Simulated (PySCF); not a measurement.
**singlet [SiHF2]+: levels of theory compared**

We compute a comparison of 3 runs (BCCD(T)/STO-3G, CCSDT(Q)/STO-3G, QCISD(T)/STO-3G) of singlet [SiHF2]+. Input form: a Python script.

The results are computed with PySCF 2.14.0.

4 further runs of the same task are left out: 4 set aside as unsound or not needed.

## (1) The system as given

[SiHF2]+: 4 atoms, total charge +1, spin state singlet. SMILES of the parent species: `F[SiH]F`. The coordinates come from a GFN2-xTB relaxation. That shape belongs to the parent species and isn't relaxed for this state.

Bond lengths: F1–Si2 1.606 Å, Si2–F3 1.606 Å, Si2–H4 1.439 Å. Angles: F1–Si2–F3 100.4°, F1–Si2–H4 108.7°, F3–Si2–H4 108.6°.

## (2) The energy at BCCD(T)/STO-3G (run 1)

Input file calc.py:

```python
from pyscf import gto, cc
from pyscf.cc.bccd import bccd_kernel_

system = gto.M(
    atom='''
F      2.318599     1.233953    -0.775317
Si    -0.053026    -0.647968    -0.568978
F     -2.332300     1.353497    -0.477685
H      0.066726    -1.939483     1.821979
''',
    max_memory=1860,
    verbose=3,
    spin=0,
    unit='bohr',
    charge=1,
    basis='sto-3g',
)

mf = system.RHF()
mf.conv_tol = 1e-10
mf.kernel()
if not mf.converged:
    mf = mf.newton().run(mf.mo_coeff, mf.mo_occ)

mycc = cc.CCSD(mf, frozen=7).run()
mycc = bccd_kernel_(mycc, diis=True)
e_t = mycc.ccsd_t()
e_tot = mycc.e_tot + e_t
print('E = %.10f Eh' % e_tot)
```

On the command line:

```
$ OMP_NUM_THREADS=1 python calc.py
```

The log of the run:

```text
converged SCF energy = -481.999368994569
E(CCSD) = -482.1208260502066  E_corr = -0.1214570556376583
BCCD loop starts.

[... 28 lines left out ...]
CCSD converged
[... 28 lines left out ...]
CCSD converged
[... 23 lines left out ...]
CCSD converged
[... 21 lines left out ...]
CCSD converged
[... 3 lines left out ...]
******** <class 'pyscf.cc.ccsd.CCSD'> ********
CC2 = 0
CCSD nocc = 9, nmo = 13
frozen orbitals 7
max_cycle = 50
direct = 0
conv_tol = 1e-07
conv_tol_normt = 1e-05
diis_space = 6
diis_start_cycle = 0
diis_start_energy_diff = 1e+09
Init E_corr(CCSD) = -0.132993765010198
cycle = 1  E_corr(CCSD) = -0.132993911010165  dE = -1.45999967e-07  norm(t1,t2) = 4.55428e-06
cycle = 2  E_corr(CCSD) = -0.132993835977063  dE = 7.50331023e-08  norm(t1,t2) = 1.24917e-06
CCSD converged
E(CCSD) = -482.1170595663123  E_corr = -0.1329938359770631
BCC iter:    4  E:    -482.117059566312  dE:   -1.246e-08  |t1|:    5.897e-06
CCSD(T) correction = -0.0166213267488488
E = -482.1336808931 Eh
```

Wall time 1.3 s (1 thread of Arm Neoverse V1, shared host); peak memory 0.12 GiB.

## (3) A single-point energy at CCSDT(Q)/STO-3G (run 2)

Input file calc.py:

```python
from pyscf import gto, cc

molecule = gto.M(
    atom='''
F    1.226950   0.652980  -0.410280
Si  -0.028060  -0.342890  -0.301090
F   -1.234200   0.716240  -0.252780
H    0.035310  -1.026330   0.964150
''',
    basis='sto-3g',
    charge=1,
    spin=0,
    verbose=3,
    max_memory=1860,
)

calc0 = molecule.RHF()
calc0.conv_tol = 1e-10
calc0.kernel()
if not calc0.converged:
    calc0 = calc0.newton().run(calc0.mo_coeff, calc0.mo_occ)

mycc = cc.CCSDT(calc0, frozen=7)
mycc.kernel()
e_bracket, e_q = mycc.ccsdt_q()
energy = mycc.e_tot + e_q
print(f'total energy: {energy:.8f} hartree')
```

On the command line:

```
$ OMP_NUM_THREADS=1 python calc.py
```

The log of the run:

```text
converged SCF energy = -481.999368948576
_make_eris_incore_RCCSDT

WARN: A large `blksize` is being used, which may cause large memory consumption
      for storing contraction intermediates. If memory is sufficient, consider using
      `pyscf.cc.rccsdt_highm.RCCSDT` instead.

RCCSDT converged
E(RCCSDT) = -482.1356249181499   E_corr = -0.1362559695742711
E_corr(same-spin) = -0.024603061152322
E_corr(oppo-spin) = -0.111652908421949
_make_eris_incore_RCCSDT
total energy: -482.13684398 hartree
```

Run time: 3.6 s. Hardware: 1 thread of Arm Neoverse V1, shared host; peak memory 0.12 GiB.

## (4) A single-point energy at QCISD(T)/STO-3G (run 3)

Input file calc.py:

```python
from pyscf import gto, scf, cc

mol = gto.Mole()
mol.atom = 'F 1.226950 0.652980 -0.410280; Si -0.028060 -0.342890 -0.301090; F -1.234200 0.716240 -0.252780; H 0.035310 -1.026330 0.964150'
mol.basis = 'sto-3g'
mol.charge = 1
mol.verbose = 3
mol.max_memory = 1860
mol.build()

calc0 = scf.RHF(mol)
calc0.conv_tol = 1e-10
calc0.kernel()
if not calc0.converged:
    calc0 = calc0.newton().run(calc0.mo_coeff, calc0.mo_occ)

mycc = cc.QCISD(calc0, frozen=7)
mycc.kernel()
e_t = mycc.qcisd_t()
e_final = mycc.e_tot + e_t
print('E = %.10f Eh' % e_final)
```

On the command line:

```
$ OMP_NUM_THREADS=1 python calc.py
```

The log of the run:

```text
converged SCF energy = -481.999368948576
E(QCISD) = -482.1272088126127  E_corr = -0.1278398640370756
QCISD(T) correction = -0.0101803416059747
E = -482.1373891542 Eh
```

Wall time 0.76 s (1 thread of Arm Neoverse V1, shared host); peak memory 0.1 GiB.

## (5) The series

| run | level | energy (Eh) | correlation energy (mEh) | (T) correction (mEh) | wall time |
| --- | --- | --- | --- | --- | --- |
| 1 | BCCD(T)/STO-3G | -482.133681 | -134.3 | -16.62 | 1.3 s |
| 2 | CCSDT(Q)/STO-3G | -482.136844 | -137.5 | – | 3.6 s |
| 3 | QCISD(T)/STO-3G | -482.137389 | -138.0 | -10.18 | 0.76 s |

## (6) Results

| quantity | value |
| --- | --- |
| run 3: total energy | -482.13739 Eh |
| run 3: HOMO energy (Hartree–Fock orbitals) | -19.79 eV |
| run 3: LUMO energy (Hartree–Fock orbitals) | -6.09 eV |
| run 3: HOMO–LUMO gap (Hartree–Fock orbitals) | 13.70 eV |
| run 3: correlation energy (7 core orbitals frozen) | -138.0 mEh |
| run 3: (T) correction | -10.18 mEh |
| run 3: T1 diagnostic | 0.037 |

In words: In run 3 the T1 diagnostic is large, so a single reference may not serve. In runs 1, 2, 3 the basis is minimal, so the values are rough. All runs together took 5.6 s, the longest 3.6 s.
